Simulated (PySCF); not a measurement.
**H2O: NMR shifts at several levels of theory**

Aim: compute the NMR shifts of H2O (`O`) at several levels, and see how far they spread and what each costs.

The runs use PySCF 2.14.0, with density-fitted response routines of our own; the level of theory stands in each step. All values are computed, except where a source is named. Atoms are numbered from 0 throughout.

## 1. The starting structure

3 atoms, charge 0, multiplicity 1; geometry from: GFN2-xTB.

Bonds of the start (Å): O0–H1 0.96, O0–H2 0.96.

## 2. Shielding tensors: PBE0/6-31G

Job settings and geometry (Å):

```
{"job": {"kind": "nmr", "xc": "PBE0", "basis": "6-31G", "pop": false}, "charge": 0, "multiplicity": 1}
O      0.004291     0.378521    -0.002555
H     -0.768585    -0.189524    -0.011120
H      0.775774    -0.191535     0.001121
```

With the program's defaults for keys left out, this is: GIAO PBE0/6-31G NMR shielding, non-relativistic, gas phase.

On the command line:

```sh
OMP_NUM_THREADS=1 python probes_run.py task.json out
```

One launch serves the whole session: the jobs run in the order shown.

Output:

```text
coarse grid: 2328 points
cycle   1  E = -76.2321490759  dE =  2.708e-02  |g| = 6.434e-01  |ddm| = 1.227e+00
cycle   2  E = -76.1816374493  dE =  5.051e-02  |g| = 8.392e-01  |ddm| = 1.008e+00
cycle   3  E = -76.3122058016  dE = -1.306e-01  |g| = 7.134e-03  |ddm| = 5.832e-01
cycle   4  E = -76.3122181270  dE = -1.233e-05  |g| = 6.745e-04  |ddm| = 7.384e-03
cycle   5  E = -76.3122182412  dE = -1.142e-07  |g| = 4.034e-05  |ddm| = 8.129e-04
final grid: 21952 points
cycle   6  E = -76.3016588052  dE = -4.620e-06  |g| = 1.442e-03  |ddm| = 4.982e-03
cycle   7  E = -76.3016585990  dE =  2.062e-07  |g| = 1.788e-03  |ddm| = 1.898e-03
cycle   8  E = -76.3016591751  dE = -5.761e-07  |g| = 4.994e-05  |ddm| = 1.145e-03
cycle   9  E = -76.3016591756  dE = -5.374e-10  |g| = 1.371e-06  |ddm| = 3.449e-05
converged SCF energy = -76.3016591756

GIAO shielding tensors (ppm)
atom      isotropic    diamagn.    paramagn.     s11        s22        s33       span
  0 O      321.080     388.235     -67.155    297.344    318.650    347.245     49.901
  1 H       32.754      29.855       2.899     26.234     27.948     44.080     17.847
  2 H       32.753      29.852       2.901     26.233     27.948     44.078     17.846
```

It took 0.2 s on 1 thread, shared host.

Shifts follow as δ = σ(reference) − σ, with reference shieldings (ppm) from runs at the same level and on the same kind of geometry: 1H TMS 33.07, 17O H2O 321.1. The references are single molecules in the gas phase, so shifts against H2O, NH3, PH3, H3PO4 or CFCl3 are not on the usual liquid scales and can be off by tens of ppm. This molecule is itself the reference for 17O, where its shift is zero by definition. Atoms listed in one row are averaged.

| atoms | environment | σ (ppm) | δ (ppm) |
| --- | --- | --- | --- |
| H1, H2 | hydrogen on an oxygen | 32.75 | 0.32 |
| O0 | oxygen bonded to 2 H | 321.1 | 0.0 |

## 3. Shielding tensors: PBE0/6-31G*

Job settings and geometry (Å):

```
{"job": {"kind": "nmr", "xc": "PBE0", "basis": "6-31G*", "pop": false}, "charge": 0, "multiplicity": 1}
O      0.004291     0.378521    -0.002555
H     -0.768585    -0.189524    -0.011120
H      0.775774    -0.191535     0.001121
```

With the program's defaults for keys left out, this is: GIAO PBE0/6-31G* NMR shielding, non-relativistic, gas phase.

Output:

```text
coarse grid: 2328 points
cycle   1  E = -76.2553030929  dE =  3.621e-03  |g| = 6.502e-01  |ddm| = 1.215e+00
cycle   2  E = -76.2080345701  dE =  4.727e-02  |g| = 8.284e-01  |ddm| = 9.503e-01
cycle   3  E = -76.3341811719  dE = -1.261e-01  |g| = 2.151e-02  |ddm| = 5.584e-01
cycle   4  E = -76.3342684076  dE = -8.724e-05  |g| = 2.355e-03  |ddm| = 1.274e-02
cycle   5  E = -76.3342695054  dE = -1.098e-06  |g| = 2.246e-04  |ddm| = 1.516e-03
final grid: 21952 points
cycle   6  E = -76.3236415032  dE = -4.974e-06  |g| = 1.542e-03  |ddm| = 5.134e-03
cycle   7  E = -76.3236412888  dE =  2.144e-07  |g| = 1.883e-03  |ddm| = 1.968e-03
cycle   8  E = -76.3236419249  dE = -6.361e-07  |g| = 6.336e-05  |ddm| = 1.185e-03
cycle   9  E = -76.3236419257  dE = -7.927e-10  |g| = 8.015e-06  |ddm| = 3.817e-05
converged SCF energy = -76.3236419257

GIAO shielding tensors (ppm)
atom      isotropic    diamagn.    paramagn.     s11        s22        s33       span
  0 O      325.956     389.744     -63.788    300.578    323.948    353.343     52.764
  1 H       32.028      28.796       3.232     25.192     26.662     44.229     19.037
  2 H       32.027      28.794       3.233     25.191     26.662     44.227     19.035
```

Wall time 0.2 s (1 thread, shared host).

Key values: δ O0 0.0, H1 0.38 ppm (means over like atoms).

## 4. Nuclear shieldings: PBE0/6-311+G(2d,p)

Job settings and geometry (Å):

```
{"job": {"kind": "nmr", "xc": "PBE0", "basis": "6-311+G(2d,p)", "pop": false}, "charge": 0, "multiplicity": 1}
O      0.004291     0.378521    -0.002555
H     -0.768585    -0.189524    -0.011120
H      0.775774    -0.191535     0.001121
```

Level: GIAO PBE0/6-311+G(2d,p) NMR shielding, non-relativistic, gas phase.

Output:

```text
coarse grid: 2328 points
cycle   1  E = -76.2940901876  dE = -1.592e-03  |g| = 6.506e-01  |ddm| = 9.086e-01
cycle   2  E = -76.1928873737  dE =  1.012e-01  |g| = 9.923e-01  |ddm| = 7.613e-01
cycle   3  E = -76.3701561246  dE = -1.773e-01  |g| = 3.296e-02  |ddm| = 4.793e-01
cycle   4  E = -76.3703507329  dE = -1.946e-04  |g| = 5.193e-03  |ddm| = 1.463e-02
cycle   5  E = -76.3703542733  dE = -3.540e-06  |g| = 6.359e-04  |ddm| = 2.091e-03
final grid: 21952 points
cycle   6  E = -76.3731323573  dE = -1.831e-05  |g| = 3.642e-03  |ddm| = 6.454e-03
cycle   7  E = -76.3731305126  dE =  1.845e-06  |g| = 4.688e-03  |ddm| = 3.372e-03
cycle   8  E = -76.3731341039  dE = -3.591e-06  |g| = 3.785e-04  |ddm| = 2.089e-03
cycle   9  E = -76.3731341279  dE = -2.404e-08  |g| = 2.282e-05  |ddm| = 1.546e-04
cycle  10  E = -76.3731341280  dE = -9.194e-11  |g| = 2.966e-06  |ddm| = 1.172e-05
converged SCF energy = -76.3731341280

GIAO shielding tensors (ppm)
atom      isotropic    diamagn.    paramagn.     s11        s22        s33       span
  0 O      327.815     384.385     -56.570    300.716    321.012    361.717     61.001
  1 H       31.535      30.491       1.044     24.509     25.994     44.102     19.593
  2 H       31.534      30.488       1.046     24.508     25.994     44.100     19.592
```

It took 0.3 s on 1 thread, shared host.

Key values: δ O0 0.0, H1 0.44 ppm (means over like atoms).

## 5. Shielding tensors: PBE0/def2-SVP

Job settings and geometry (Å):

```
{"job": {"kind": "nmr", "xc": "PBE0", "basis": "def2-SVP", "pop": false}, "charge": 0, "multiplicity": 1}
O      0.004291     0.378521    -0.002555
H     -0.768585    -0.189524    -0.011120
H      0.775774    -0.191535     0.001121
```

Level: GIAO PBE0/def2-SVP NMR shielding, non-relativistic, gas phase.

Output:

```text
coarse grid: 2328 points
cycle   1  E = -76.1835678092  dE = -2.334e-03  |g| = 6.502e-01  |ddm| = 1.382e+00
cycle   2  E = -76.1370372246  dE =  4.653e-02  |g| = 8.255e-01  |ddm| = 9.260e-01
cycle   3  E = -76.2612826191  dE = -1.242e-01  |g| = 2.261e-02  |ddm| = 5.407e-01
cycle   4  E = -76.2613717727  dE = -8.915e-05  |g| = 2.637e-03  |ddm| = 1.181e-02
cycle   5  E = -76.2613729576  dE = -1.185e-06  |g| = 3.199e-04  |ddm| = 1.617e-03
final grid: 21952 points
cycle   6  E = -76.2759511694  dE = -7.928e-06  |g| = 2.502e-03  |ddm| = 8.222e-03
cycle   7  E = -76.2759505292  dE =  6.401e-07  |g| = 3.153e-03  |ddm| = 3.550e-03
cycle   8  E = -76.2759522888  dE = -1.760e-06  |g| = 3.513e-05  |ddm| = 1.913e-03
cycle   9  E = -76.2759522891  dE = -3.469e-10  |g| = 3.921e-06  |ddm| = 4.244e-05
converged SCF energy = -76.2759522891

GIAO shielding tensors (ppm)
atom      isotropic    diamagn.    paramagn.     s11        s22        s33       span
  0 O      344.621     379.295     -34.674    321.621    345.217    367.024     45.404
  1 H       31.435      31.270       0.165     24.330     25.930     44.045     19.715
  2 H       31.434      31.265       0.168     24.329     25.929     44.043     19.713
```

Wall time 0.3 s (1 thread, shared host).

Key values: δ O0 0.0, H1 0.37 ppm (means over like atoms).

## 6. Nuclear shieldings: PBE0/def2-TZVP

Job settings and geometry (Å):

```
{"job": {"kind": "nmr", "xc": "PBE0", "basis": "def2-TZVP", "pop": false}, "charge": 0, "multiplicity": 1}
O      0.004291     0.378521    -0.002555
H     -0.768585    -0.189524    -0.011120
H      0.775774    -0.191535     0.001121
```

Level: GIAO PBE0/def2-TZVP NMR shielding, non-relativistic, gas phase.

Output:

```text
coarse grid: 2328 points
cycle   1  E = -76.3014523797  dE = -2.926e-03  |g| = 6.589e-01  |ddm| = 9.500e-01
cycle   2  E = -76.2192306502  dE =  8.222e-02  |g| = 9.559e-01  |ddm| = 8.005e-01
cycle   3  E = -76.3784350635  dE = -1.592e-01  |g| = 2.653e-02  |ddm| = 4.870e-01
cycle   4  E = -76.3785556049  dE = -1.205e-04  |g| = 4.526e-03  |ddm| = 1.223e-02
cycle   5  E = -76.3785585393  dE = -2.934e-06  |g| = 4.977e-04  |ddm| = 1.753e-03
final grid: 21952 points
cycle   6  E = -76.3772384079  dE = -1.502e-05  |g| = 2.700e-03  |ddm| = 5.904e-03
cycle   7  E = -76.3772375478  dE =  8.600e-07  |g| = 3.407e-03  |ddm| = 2.631e-03
cycle   8  E = -76.3772394124  dE = -1.865e-06  |g| = 2.496e-04  |ddm| = 1.603e-03
cycle   9  E = -76.3772394225  dE = -1.017e-08  |g| = 2.000e-05  |ddm| = 1.071e-04
cycle  10  E = -76.3772394226  dE = -7.152e-11  |g| = 2.547e-06  |ddm| = 1.078e-05
converged SCF energy = -76.3772394226

GIAO shielding tensors (ppm)
atom      isotropic    diamagn.    paramagn.     s11        s22        s33       span
  0 O      334.145     386.690     -52.545    308.648    333.140    360.646     51.998
  1 H       31.493      29.745       1.748     24.447     25.925     44.107     19.660
  2 H       31.492      29.742       1.750     24.446     25.924     44.105     19.659
```

Run time: 0.4 s. Hardware: 1 thread, shared host.

In short: δ O0 0.0, H1 0.45 ppm (means over like atoms).

## 7. Nuclear shieldings: PBE0/cc-pVDZ

Job settings and geometry (Å):

```
{"job": {"kind": "nmr", "xc": "PBE0", "basis": "cc-pVDZ", "pop": false}, "charge": 0, "multiplicity": 1}
O      0.004291     0.378521    -0.002555
H     -0.768585    -0.189524    -0.011120
H      0.775774    -0.191535     0.001121
```

Level: GIAO PBE0/cc-pVDZ NMR shielding, non-relativistic, gas phase.

Output:

```text
coarse grid: 2328 points
cycle   1  E = -76.2602468656  dE =  9.718e-03  |g| = 6.609e-01  |ddm| = 2.852e+00
cycle   2  E = -76.2145810444  dE =  4.567e-02  |g| = 8.324e-01  |ddm| = 1.734e+00
cycle   3  E = -76.3398020355  dE = -1.252e-01  |g| = 2.164e-02  |ddm| = 9.619e-01
cycle   4  E = -76.3398838357  dE = -8.180e-05  |g| = 2.700e-03  |ddm| = 2.500e-02
cycle   5  E = -76.3398850673  dE = -1.232e-06  |g| = 3.512e-04  |ddm| = 3.439e-03
final grid: 21952 points
cycle   6  E = -76.3384740934  dE = -7.961e-06  |g| = 1.472e-03  |ddm| = 1.407e-02
cycle   7  E = -76.3384739438  dE =  1.496e-07  |g| = 1.729e-03  |ddm| = 3.865e-03
cycle   8  E = -76.3384744671  dE = -5.233e-07  |g| = 8.084e-05  |ddm| = 2.133e-03
cycle   9  E = -76.3384744683  dE = -1.239e-09  |g| = 6.720e-06  |ddm| = 1.087e-04
cycle  10  E = -76.3384744683  dE = -8.811e-12  |g| = 9.259e-07  |ddm| = 8.646e-06
converged SCF energy = -76.3384744683

GIAO shielding tensors (ppm)
atom      isotropic    diamagn.    paramagn.     s11        s22        s33       span
  0 O      345.015     380.009     -34.994    324.263    348.124    362.657     38.395
  1 H       31.602      31.656      -0.055     24.695     26.193     43.918     19.223
  2 H       31.601      31.651      -0.051     24.694     26.192     43.916     19.222
```

Run time: 0.2 s. Hardware: 1 thread, shared host.

This run: δ O0 0.0, H1 0.15 ppm (means over like atoms).

(Part 1 of 2 ends here.)
